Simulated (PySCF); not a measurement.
PySCF input:

```python
from pyscf import gto, scf, dft

mol = gto.M(
    atom='''
    O    -1.05297413   -0.43952894   -0.11430900
    C    -0.11857439    0.41430461   -0.04480592
    O     1.11882114    0.20945632    0.13919073
    H    -0.82585003   -1.38653763   -0.01792145
    H    -0.41632733    1.45466772   -0.15731837
    H     1.42684761   -0.71337678    0.24502150
    ''',
    basis='def2-tzvpd',
    charge=1,
    spin=0,
    verbose=4,
)

mf = scf.RHF(mol).density_fit(auxbasis='def2-universal-jkfit')
mf.conv_tol = 1e-9
mf.max_cycle = 100
mf.max_memory = 1500
mf.kernel()
if not mf.converged:
    mf = mf.newton()
    mf.kernel(mf.make_rdm1())
mf.analyze()
```

Problem. Which total energy does the run end on?

Solution. -189.14654 Eh (HF/def2-TZVPD).

It need not be the lowest isomer of its formula.
